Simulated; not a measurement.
Born–Oppenheimer molecular dynamics of C2H6O + H2 (11 atoms, charge 0, multiplicity 1). It goes on from the last frame of an earlier run, with new velocities.

All numbers below come from RKS PBE-D4/6-31G* in the program.

```yaml
ensemble: NVE (velocity Verlet)
time_step: 0.5 fs
steps_asked: 100
starting_velocities_drawn_for: 500 K
masses: H 10 u
seed: 689313
```

First frame:

```xyz
11
Properties=species:S:1:pos:R:3
H 0.658 0.466 -3.355
H 0.269 0.744 -2.764
C -0.790 0.526 0.714
C 0.250 -0.611 0.839
O 1.081 -0.698 -0.282
H -1.403 0.552 1.630
H -1.551 0.367 -0.132
H -0.246 1.476 0.604
H -0.222 -1.641 0.907
H 0.838 -0.347 1.762
H 1.606 0.154 -0.314
```

**Question.** What does the run give?

**Answer.** All steps were run.

| Item | Value |
| --- | --- |
| steps done | 100 |
| time covered | 50 fs |
| mean temperature over the second half | 346 K |
| spread of the potential energy over the second half | 4.4 meV per atom |
| mean potential energy of the second half above the start | 16.3 meV per atom |

The conserved energy stayed within 0.058 meV per atom of its start (net change 0.036 meV per atom), so the integration is sound. A run of 0.05 ps of so small a system gives no equilibrium averages.

**Question.** What happens to the structure?

**Answer.** The same pairs are bonded in the first frame and the last. Pairs count as bonded within 1.25 times the sum of covalent radii (0.12 Å more for H–H). The details hang on the random start.

**Question.** How do temperature and energy run in time?

**Answer.** 
```json
{"time (fs)": "0.0", "T (K)": "500", "potential energy less start (eV)": "0.000", "conserved less start (meV/atom)": "0.00"}
{"time (fs)": "2.5", "T (K)": "399", "potential energy less start (eV)": "0.118", "conserved less start (meV/atom)": "0.04"}
{"time (fs)": "5.0", "T (K)": "318", "potential energy less start (eV)": "0.212", "conserved less start (meV/atom)": "0.06"}
{"time (fs)": "7.5", "T (K)": "333", "potential energy less start (eV)": "0.195", "conserved less start (meV/atom)": "0.04"}
{"time (fs)": "10.0", "T (K)": "393", "potential energy less start (eV)": "0.125", "conserved less start (meV/atom)": "0.01"}
{"time (fs)": "12.5", "T (K)": "387", "potential energy less start (eV)": "0.131", "conserved less start (meV/atom)": "0.01"}
{"time (fs)": "15.0", "T (K)": "315", "potential energy less start (eV)": "0.216", "conserved less start (meV/atom)": "0.04"}
{"time (fs)": "17.5", "T (K)": "280", "potential energy less start (eV)": "0.256", "conserved less start (meV/atom)": "0.05"}
{"time (fs)": "20.0", "T (K)": "305", "potential energy less start (eV)": "0.227", "conserved less start (meV/atom)": "0.02"}
{"time (fs)": "22.5", "T (K)": "321", "potential energy less start (eV)": "0.209", "conserved less start (meV/atom)": "0.02"}
{"time (fs)": "25.0", "T (K)": "305", "potential energy less start (eV)": "0.227", "conserved less start (meV/atom)": "0.04"}
{"time (fs)": "27.5", "T (K)": "318", "potential energy less start (eV)": "0.212", "conserved less start (meV/atom)": "0.04"}
{"time (fs)": "30.0", "T (K)": "378", "potential energy less start (eV)": "0.142", "conserved less start (meV/atom)": "0.02"}
{"time (fs)": "32.5", "T (K)": "419", "potential energy less start (eV)": "0.094", "conserved less start (meV/atom)": "0.01"}
{"time (fs)": "35.0", "T (K)": "388", "potential energy less start (eV)": "0.130", "conserved less start (meV/atom)": "0.02"}
{"time (fs)": "37.5", "T (K)": "317", "potential energy less start (eV)": "0.213", "conserved less start (meV/atom)": "0.05"}
{"time (fs)": "40.0", "T (K)": "300", "potential energy less start (eV)": "0.233", "conserved less start (meV/atom)": "0.05"}
{"time (fs)": "42.5", "T (K)": "351", "potential energy less start (eV)": "0.174", "conserved less start (meV/atom)": "0.02"}
{"time (fs)": "45.0", "T (K)": "379", "potential energy less start (eV)": "0.141", "conserved less start (meV/atom)": "0.01"}
{"time (fs)": "47.5", "T (K)": "336", "potential energy less start (eV)": "0.191", "conserved less start (meV/atom)": "0.02"}
{"time (fs)": "50.0", "T (K)": "263", "potential energy less start (eV)": "0.276", "conserved less start (meV/atom)": "0.04"}
```

Run time: 110 s on 1 CPU thread of a shared host.
